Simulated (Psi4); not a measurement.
# wB97X-V/cc-pVTZ run of LiH (SMILES [LiH])

What is the vertical singlet–triplet gap of LiH at wB97X-V/cc-pVTZ? 

Program for the calculation: Psi4 1.11.

## Step 1: The structure to begin with

The species is LiH (2 atoms), meant as a singlet with charge 0. As SMILES, `[LiH]`. The bond length is the measured one.

Bond lengths: Li1–H2 1.596 Å.

## Step 2: A single-point energy at wB97X-V/cc-pVTZ

Input file calc.py:

```python
import psi4

psi4.set_memory(1600000000)
psi4.set_num_threads(1)
psi4.set_output_file('run.log', False)

m = psi4.geometry("""
0 1
Li
H 1 1.5957
symmetry c1
no_reorient
no_com
""")

options = {'basis': 'cc-pVTZ', 'reference': 'rks', 'puream': True, 'e_convergence': 1e-09, 'd_convergence': 1e-08, 'scf_type': 'pk', 'dft_radial_points': 99, 'dft_spherical_points': 590}
psi4.set_options(options)

E = psi4.energy('wb97x-v')
print(f'wb97x-v energy: {E:.10f} Eh')
```

On the command line:

```
$ python calc.py
```

run.log:

```text
[...]
  Running in c1 symmetry.
[...]
  Nuclear repulsion =    0.994881012727956
[...]
  Multiplicity = 1
[...]
  Nalpha       = 2
  Nbeta        = 2
[...]
    Number of basis functions: 44
[...]
   @RKS iter   1:    -8.04261996521388   -2.53186e-01   3.53796e-03 DIIS/ADIIS
[...]
   @RKS iter   9:    -8.07021942343709   -7.79821e-13   1.59206e-09 DIIS
[...]
    Orbital Energies [Eh]
    ---------------------
    Doubly Occupied:
       1A     -2.106214     2A     -0.287920
    Virtual:
       3A     -0.000136     4A      0.035855     5A      0.035855
       6A      0.073729     7A      0.120939     8A      0.120939
       9A      0.125076    10A      0.179698    11A      0.206230
      12A      0.206230    13A      0.206388    14A      0.206388
      15A      0.288924    16A      0.417315    17A      0.424363
      18A      0.424363    19A      0.501082    20A      0.501082
      21A      0.517003    22A      0.517003    23A      0.519683
      24A      0.519684    25A      0.535447    26A      0.608879
[...]
  @RKS Final Energy:    -8.07021942343709
   => Energetics <=
    Nuclear Repulsion Energy =              0.9948810127279565
    One-Electron Energy =                 -12.4656095241998877
    Two-Electron Energy =                   4.7699071187042730
    DFT Exchange-Correlation Energy =      -1.3871318866172371
    Empirical Dispersion Energy =           0.0000000000000000
    VV10 Nonlocal Energy =                  0.0177338559477991
    Total Energy =                         -8.0702194234370950
[...]
 Multipole Moments:
 ------------------------------------------------------------------------------------
     Multipole            Electronic (a.u.)      Nuclear  (a.u.)        Total (a.u.)
 ------------------------------------------------------------------------------------
 L = 1.  Multiply by 2.5417464519 to convert [e a0] to [Debye]
 Dipole X            :          0.0000000            0.0000000            0.0000000
 Dipole Y            :         -0.0000000            0.0000000           -0.0000000
 Dipole Z            :         -3.7916576            1.5004326           -2.2912250
 Magnitude           :                                                    2.2912250
[...]
```

On the terminal:

```text
wb97x-v energy: -8.0702194234 Eh
```

It took 6.3 s on 1 thread of Intel Xeon 6975P-C (Granite Rapids), shared host; peak memory 0.47 GiB.

## Step 3: The triplet, same level

Input file job.json:

```json
{
  "schema_name": "qcschema_input",
  "schema_version": 1,
  "molecule": {
    "schema_name": "qcschema_molecule",
    "schema_version": 2,
    "symbols": ["Li", "H"],
    "geometry": [0.0, 0.0, 0.0, 0.0, 0.0, 3.01543598],
    "molecular_charge": 0,
    "molecular_multiplicity": 3,
    "fix_symmetry": "c1"
  },
  "driver": "energy",
  "model": {
    "method": "wb97x-v",
    "basis": "cc-pVTZ"
  },
  "keywords": {
    "reference": "uks",
    "puream": true,
    "e_convergence": 1e-09,
    "d_convergence": 1e-08,
    "scf_type": "pk",
    "dft_radial_points": 99,
    "dft_spherical_points": 590,
    "maxiter": 100
  }
}
```

On the command line:

```
$ psi4 --qcschema job.json -n 1 --memory 1600MB
```

stdout:

```text
[...]
  Running in c1 symmetry.
[...]
  Nuclear repulsion =    0.994881012197778
[...]
  Multiplicity = 3
[...]
  Nalpha       = 3
  Nbeta        = 1
[...]
    Number of basis functions: 44
[...]
   @UKS iter   1:    -7.93812419681534   -1.48691e-01   1.65723e-03 ADIIS/DIIS
[...]
   @UKS iter  10:    -7.94833692534067   -3.46656e-12   4.14755e-09 DIIS
[...]
   @S^2 Observed:                2.000007029E+00
[...]
    Orbital Energies [Eh]
    ---------------------
    Alpha Occupied:
       1A     -2.144005     2A     -0.552693     3A     -0.173328
    Alpha Virtual:
       4A      0.015691     5A      0.015691     6A      0.040543
       7A      0.098072     8A      0.098072     9A      0.106609
      10A      0.151804    11A      0.177583    12A      0.177583
      13A      0.193470    14A      0.193473    15A      0.258897
      16A      0.344941    17A      0.401554    18A      0.401554
      19A      0.436401    20A      0.466844    21A      0.466844
      22A      0.496287    23A      0.496296    24A      0.503299
      25A      0.503299    26A      0.603013    27A      0.630344
[...]
  @UKS Final Energy:    -7.94833692534067
   => Energetics <=
    Nuclear Repulsion Energy =              0.9948810121977785
    One-Electron Energy =                 -12.0265382532674341
    Two-Electron Energy =                   4.4111279039659763
    DFT Exchange-Correlation Energy =      -1.3453785607842943
    Empirical Dispersion Energy =           0.0000000000000000
    VV10 Nonlocal Energy =                  0.0175709725472995
    Total Energy =                         -7.9483369253406737
  UHF NO Occupations:
  HONO-2 :    1  A 1.9999965
  HONO-1 :    2  A 1.0000000
[...]
 Multipole Moments:
 ------------------------------------------------------------------------------------
     Multipole            Electronic (a.u.)      Nuclear  (a.u.)        Total (a.u.)
 ------------------------------------------------------------------------------------
 L = 1.  Multiply by 2.5417464519 to convert [e a0] to [Debye]
 Dipole X            :         -0.0000000            0.0000000           -0.0000000
 Dipole Y            :         -0.0000000            0.0000000           -0.0000000
 Dipole Z            :          0.2347428            1.5004326            1.7351754
 Magnitude           :                                                    1.7351754
[...]
```

The result, in JSON:

```text
{
 "driver": "energy",
 "model": {
  "method": "wb97x-v",
  "basis": "cc-pVTZ"
 },
 "success": true,
 "return_result": -7.948336925340674,
 "properties": {
  "calcinfo_nbasis": 44,
  "calcinfo_nmo": 44,
  "calcinfo_nalpha": 3,
  "calcinfo_nbeta": 1,
  "calcinfo_natom": 2,
  "nuclear_repulsion_energy": 0.9948810121977785,
  "return_energy": -7.948336925340674,
  "scf_one_electron_energy": -12.026538253267434,
  "scf_two_electron_energy": 4.411127903965976,
  "scf_vv10_energy": 0.0175709725472995,
  "scf_xc_energy": -1.3453785607842943,
  "scf_dipole_moment": [-3.282664478821877e-14, -4.4268809278170054e-15, 1.7351753885514842],
  "scf_total_energy": -7.948336925340674,
  "scf_iterations": 10
 }
}
```

Wall time 7.5 s (1 thread of Intel Xeon 6975P-C (Granite Rapids), shared host); peak memory 0.47 GiB.

## Step 4: Summary of results

Level: wB97X-V/cc-pVTZ.

| quantity | value |
| --- | --- |
| singlet: total energy | -8.07022 Eh |
| singlet: dipole moment | 5.82 D |
| singlet: HOMO energy | -7.83 eV |
| singlet: LUMO energy | 0.00 eV |
| singlet: HOMO–LUMO gap | 7.83 eV |
| triplet: total energy | -7.94834 Eh |
| triplet: dipole moment | 4.41 D |
| triplet: HOMO energy (highest over α and β) | -4.72 eV |
| triplet: LUMO energy (lowest over α and β) | 0.13 eV |
| triplet: ⟨S²⟩ | 2.000 |
| vertical energy of the triplet above the singlet | 3.317 eV |

**Reading.** At this shape the triplet lies 3.32 eV (76 kcal/mol) above the singlet.
